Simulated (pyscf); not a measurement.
Four-centre exchange: `[F][BH][F]` + `[SiH4]` -> `[F][SiH3]` + `[BH2][F]`

Gas phase, singlet surface, charge 0. Bonds broken: F1–B2, Si5–H6. Bonds formed: F1–Si5, B2–H6. Structures and frequencies: ωB97X-D3(BJ)/def2-SVP in PySCF. Correlated levels are frozen-core, on RHF or UHF. ΔMP2 is the change of the MP2 total energy from the triple- to the quadruple-zeta basis.

Transition state (Å):

```xyz
9

F     -0.8159     0.8272    -0.5760
B      0.5302     0.1264    -0.4441
F      1.4435     1.0060     0.0167
H      0.7830    -0.5543    -1.4094
Si    -1.4126    -0.1098     0.9846
H      0.1570    -0.6645     0.5476
H     -2.1342    -1.2224     0.3284
H     -0.9451    -0.5029     2.3486
H     -2.2612     1.0892     1.2244
```

One imaginary mode, 390i cm⁻¹; descent along it reached the two sides named.

```csv
bond,change,reactant side (Å),saddle,product side
F1–B2,breaks,1.323,1.523,2.236
Si5–H6,breaks,1.493,1.721,3.1
F1–Si5,forms,3.2,1.916,1.651
B2–H6,forms,2.8,1.322,1.213
```

Electronic energies relative to the separated reactants (kcal/mol):

```json
[
 {"level": "ωB97X-D3(BJ)/def2-TZVP", "barrier": "25.4", "reaction energy": "+9.5", "reverse barrier": "15.9"},
 {"level": "PBE/def2-TZVP", "barrier": "23.8", "reaction energy": "+11.6", "reverse barrier": "12.2"},
 {"level": "r²SCAN/def2-TZVP", "barrier": "24.1", "reaction energy": "+11.0", "reverse barrier": "13.1"},
 {"level": "B3LYP-D3(BJ)/def2-TZVP", "barrier": "27.6", "reaction energy": "+9.8", "reverse barrier": "17.8"},
 {"level": "PBE0-D3(BJ)/def2-TZVP", "barrier": "24.2", "reaction energy": "+11.4", "reverse barrier": "12.8"},
 {"level": "M06-2X/def2-TZVP", "barrier": "26.1", "reaction energy": "+9.2", "reverse barrier": "16.9"},
 {"level": "ωB97M-D3(BJ)/def2-TZVP", "barrier": "26.4", "reaction energy": "+10.0", "reverse barrier": "16.3"},
 {"level": "HF/def2-TZVP", "barrier": "42.3", "reaction energy": "+8.8", "reverse barrier": "33.6"},
 {"level": "MP2/def2-QZVPP", "barrier": "26.5", "reaction energy": "+8.2", "reverse barrier": "18.3"},
 {"level": "CCSD/def2-TZVPP", "barrier": "29.9", "reaction energy": "+9.8", "reverse barrier": "20.0"},
 {"level": "CCSD(T)/def2-TZVPP", "barrier": "28.0", "reaction energy": "+10.1", "reverse barrier": "17.9"},
 {"level": "CCSD(T)/def2-TZVPP + ΔMP2(QZVPP)", "barrier": "27.4", "reaction energy": "+9.2", "reverse barrier": "18.2"}
]
```

With CCSD(T)/def2-TZVPP + ΔMP2(QZVPP) energies and thermal terms (ideal gas, 1 atm, RRHO with modes under 100 cm⁻¹ raised to 100, one conformer, without the R ln 2 for the chiral saddle's two mirror images), in kcal/mol:

```csv
T (K),ΔH‡,ΔG‡,ΔH,ΔG
298,29.0,39.2,+9.7,+8.9
600,29.1,49.5,+9.7,+8.0
900,29.4,59.6,+9.6,+7.2
1200,30.0,69.6,+9.6,+6.4
```

This is the saddle that the search found; another between the same sides may lie lower. The CCSD(T) − MP2 part came from the unnamed code, without density fitting, on the same reference.
